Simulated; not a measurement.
The O1–H2 bond of H2O (SMILES O) is stretched (multiplicity 1, the rest rigid).
Geometry at rest (charge 0, multiplicity 1):
```tsv
atom	x (Å)	y (Å)	z (Å)
O	-0.0006	0.1169	0.0000
H	-0.7628	-0.4711	0.0000
H	0.7672	-0.4639	0.0000
```

Correlated levels freeze the cores.

Programs: an electronic-structure code (Gaussian basis) for Hartree–Fock, density functionals and correlated methods. Values without a source in brackets are computed.

Energies above the point at 0.963 Å (the B3LYP-D3(BJ) bond length), FIC-MRCISD+Q on CASSCF(2,2)/cc-pVTZ (kcal/mol): 6.39 at 0.866 Å; 5.04 at 1.059 Å; 120.58 at 3.081 Å.

Problem. Take the last value as the depth D of a Morse curve D(1 − e^(−a(R − R₀)))², fit a and R₀ to the two near points, and test it at 1.300 and 1.685 Å.

Solution. 
With D = 120.6, both near points (counted from the curve's value at 0.963 Å) are met by a = 2.27 Å⁻¹ and R₀ = 0.958 Å, so k = 2Da² = 1245 kcal/(mol Å²). The curve then gives 35.2 and 78.8 kcal/mol; the level itself gives 35.8 and 83.4, so Morse is off by -0.6 and -4.6.

The program is a first-principles code.
